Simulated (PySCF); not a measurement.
Species: C3H3N3.
InChI=1S/C3H3N3/c1-2-5-6-3-4-1/h1-3H

Level: B3LYP/def2-SVPD in PySCF, non-relativistic, on one gas-phase PBE0-D3(BJ)/def2-SVP geometry that isn't relaxed in the solvent. The solvent is an IEF-PCM continuum (van der Waals radii × 1.2), and excitations are vertical TDDFT with non-equilibrium linear response and a frozen core. The model holds no explicit solvent molecules, cavitation or dispersion.

```json
{"run": "gas", "E − E(gas) (kJ/mol)": "0.00", "HOMO (eV)": "-6.86", "HOMO–LUMO gap (eV)": "4.36", "dipole (D)": "2.63", "lowest singlet (eV)": "2.97", "static polarisability (au)": "52.0"}
{"run": "P", "E − E(gas) (kJ/mol)": "-21.38", "HOMO (eV)": "-6.94", "HOMO–LUMO gap (eV)": "4.50", "dipole (D)": "3.36", "lowest singlet (eV)": "3.10", "static polarisability (au)": "65.0"}
{"run": "Q", "E − E(gas) (kJ/mol)": "-30.08", "HOMO (eV)": "-6.99", "HOMO–LUMO gap (eV)": "4.56", "dipole (D)": "3.68", "lowest singlet (eV)": "3.16", "static polarisability (au)": "71.0"}
```

Problem. The runs were made in acetonitrile and chloroform. Which run belongs to which solvent?

Solution. P = chloroform, Q = acetonitrile. The dielectric constants are 4.711 (chloroform), 35.69 (acetonitrile), and the energy falls further as ε rises. The optical constants n² used for the excitations are 2.09, 1.81 in the same order. In this model the ground state sees the solvent through ε alone.

Problem. How constant is the ratio of the lowering to (ε − 1)/(2ε + 1)?

Solution. 
```
     solvent  (ε − 1)/(2ε + 1)  E − E(gas) (kJ/mol)  ratio (kJ/mol)  polarisation term (kJ/mol)
  chloroform             0.356               -21.38           -60.0                      -24.71
acetonitrile             0.479               -30.08           -62.8                      -36.81
```

The ratio changes by +4.5 % in size from chloroform to acetonitrile. The polarisation term is half the interaction of the solute with the induced surface charges.

On AMD EPYC 7B13, one thread, no GPU, shared host with 96 logical CPUs at a one-minute load of 21, this took 8.2 s and 0.65 GiB of memory at its peak. This is the whole response run at B3LYP/def2-SVPD in acetonitrile, SCF included.
